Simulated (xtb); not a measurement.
C₂H₂F, charge +1, singlet, at a GFN2-xTB geometry of the parent state (a state made from the parent by changing its charge); GFN2-xTB run with xtb 6.7.1.

Here is a job for xtb.
```
$ xtb mol.xyz --gfn 2 --chrg 1 --uhf 0 --json

# file mol.xyz
5

C      0.01269615     0.41171885    -0.01137087
C      1.19873388    -0.11100266    -0.02785296
F     -1.19104254    -0.12604551     0.03401395
H      1.37985501    -1.18518672    -0.00369633
H      2.07094770     0.51529918    -0.06708620
```

Output, abridged:

```
   ID    Z sym.   atoms
    1    6 C      1, 2
    2    9 F      3
    3    1 H      4, 5

           -------------------------------------------------
          |                Calculation Setup                |
           -------------------------------------------------

           -------------------------------------------------
          |                 G F N 2 - x T B                 |
           -------------------------------------------------

          ...................................................
          :                      SETUP                      :
          :.................................................:
          :  # basis functions                  14          :
          :  # atomic orbitals                  14          :
          :  # shells                            8          :
          :  # electrons                        16          :
          :  max. iterations                   250          :
          :  Hamiltonian                  GFN2-xTB          :
          :  restarted?                      false          :
          :  GBSA solvation                  false          :
          :  PC potential                    false          :
          :  electronic temp.          300.0000000     K    :
          :  accuracy                    1.0000000          :
          :  -> integral cutoff          0.2500000E+02      :
          :  -> integral neglect         0.1000000E-07      :
          :  -> SCF convergence          0.1000000E-05 Eh   :
          :  -> wf. convergence          0.1000000E-03 e    :
          :  Broyden damping             0.4000000          :
          :  net charge                          1          :
          :  unpaired electrons                  0          :
          ...................................................

 iter      E             dE          RMSdq      gap      omega  full diag
   1     -9.4277225 -0.942772E+01  0.721E+00    2.59       0.0  T
   2     -9.3539329  0.737896E-01  0.621E+00    1.85       1.0  T
   3     -9.4562091 -0.102276E+00  0.383E+00    2.41       1.0  T
   4     -9.4901865 -0.339773E-01  0.310E-01    2.07       1.0  T
   5     -9.4902929 -0.106423E-03  0.132E-01    2.09       1.0  T
   6     -9.4903158 -0.228613E-04  0.443E-02    2.10       1.0  T
   7     -9.4903172 -0.142117E-05  0.200E-02    2.10       2.2  T
   8     -9.4903172 -0.485468E-07  0.287E-03    2.10      15.6  T
   9     -9.4903172 -0.120483E-09  0.132E-03    2.10      33.9  T
  10     -9.4903172 -0.347282E-08  0.604E-04    2.10      74.0  T
  11     -9.4903172 -0.169538E-08  0.522E-05    2.10     856.2  T

   *** convergence criteria satisfied after 11 iterations ***

         :::::::::::::::::::::::::::::::::::::::::::::::::::::
         ::                     SUMMARY                     ::
         :::::::::::::::::::::::::::::::::::::::::::::::::::::
         :: total energy              -9.380709128159 Eh    ::
         :: gradient norm              0.154725344385 Eh/a0 ::
         :: HOMO-LUMO gap              2.098703325166 eV    ::
         ::.................................................::
         :: SCC energy                -9.490317227128 Eh    ::
         :: -> isotropic ES            0.152788129095 Eh    ::
         :: -> anisotropic ES         -0.016681059156 Eh    ::
         :: -> anisotropic XC          0.003736130590 Eh    ::
         :: -> dispersion             -0.000908972261 Eh    ::
         :: repulsion energy           0.109608098969 Eh    ::
         :: add. restraining           0.000000000000 Eh    ::
         :: total charge               1.000000000000 e     ::
         :::::::::::::::::::::::::::::::::::::::::::::::::::::

           -------------------------------------------------
          |                Property Printout                |
           -------------------------------------------------

    * Orbital Energies and Occupations

         #    Occupation            Energy/Eh            Energy/eV
      -------------------------------------------------------------
         1        2.0000           -1.1463093             -31.1927
         2        2.0000           -0.9686364             -26.3579
         3        2.0000           -0.8971163             -24.4118
         4        2.0000           -0.8593400             -23.3838
         5        2.0000           -0.8581649             -23.3519
         6        2.0000           -0.8343652             -22.7042
         7        2.0000           -0.7890283             -21.4706
         8        2.0000           -0.7513678             -20.4458 (HOMO)
         9                         -0.6742418             -18.3471 (LUMO)
        10                         -0.5409260             -14.7193
        11                         -0.2318701              -6.3095
        12                         -0.1190327              -3.2390
        13                          0.0509870               1.3874
        14                          0.3516758               9.5696
      -------------------------------------------------------------
                  HL-Gap            0.0771259 Eh            2.0987 eV
             Fermi-level           -0.7128048 Eh          -19.3964 eV

     #   Z          covCN         q      C6AA      α(0)
     1   6 C        1.765     0.342    23.656     7.864
     2   6 C        2.832    -0.055    29.349     8.878
     3   9 F        0.785     0.091     8.628     3.470
     4   1 H        0.925     0.349     0.580     1.191
     5   1 H        0.926     0.273     0.794     1.393

 Mol. C6AA /au·bohr⁶  :        218.327324
 Mol. C8AA /au·bohr⁸  :       5296.975352
 Mol. α(0) /au        :         22.795832

Wiberg/Mayer (AO) data.
largest (>0.10) Wiberg bond orders for each atom

 ---------------------------------------------------------------------------
     #   Z sym  total        # sym  WBO       # sym  WBO       # sym  WBO
 ---------------------------------------------------------------------------
     1   6 C    3.746 --     2 C    2.229     3 F    1.348     4 H    0.123
     2   6 C    3.931 --     1 C    2.229     5 H    0.846     4 H    0.697
                             3 F    0.160
     3   9 F    1.583 --     1 C    1.348     2 C    0.160
     4   1 H    0.878 --     2 C    0.697     1 C    0.123
     5   1 H    0.925 --     2 C    0.846
 ---------------------------------------------------------------------------

Topologies differ in total number of bonds
Writing topology from bond orders to xtbtopo.mol

molecular dipole:
                 x           y           z       tot (Debye)
 q only:        1.659      -0.260      -0.036
   full:        1.557       0.007      -0.040       3.960
molecular quadrupole (traceless):
                xx          xy          yy          xz          yz          zz
 q only:        5.621      -1.376      -1.150      -0.223      -0.054      -4.472
  q+dip:        5.435      -2.377       0.239      -0.222      -0.098      -5.674
   full:        4.283      -2.100       0.502      -0.177      -0.088      -4.785

           -------------------------------------------------
          | TOTAL ENERGY               -9.380709128159 Eh   |
          | GRADIENT NORM               0.154725344385 Eh/α |
          | HOMO-LUMO GAP               2.098703325166 eV   |
           -------------------------------------------------

normal termination of xtb
```
